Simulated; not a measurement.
Results of PBEsol (plane waves, PAW) for rock-salt SrS.

Run with plane-wave cutoff 520 eV, 10×10×10 k mesh, Fermi–Dirac smearing 0.01 eV, scalar-relativistic PAW data made under PBE.

Properties against volume:

```csv
V (Å³/atom),P (GPa),direct gap at Γ (eV),smallest gap on the k mesh (eV)
24.995,3.77,3.982,2.139
25.527,2.38,3.859,2.194
26.059,1.13,3.742,2.245
26.591,0.00,3.629,2.293
27.123,-1.01,3.521,2.337
27.655,-1.92,3.418,2.377
28.186,-2.73,3.319,2.415
```

The fundamental gap (2.29 eV at the equilibrium volume, with added k points) lies elsewhere than Γ–Γ.

Spin–orbit coupling is not included.

The program is an electronic-structure code.
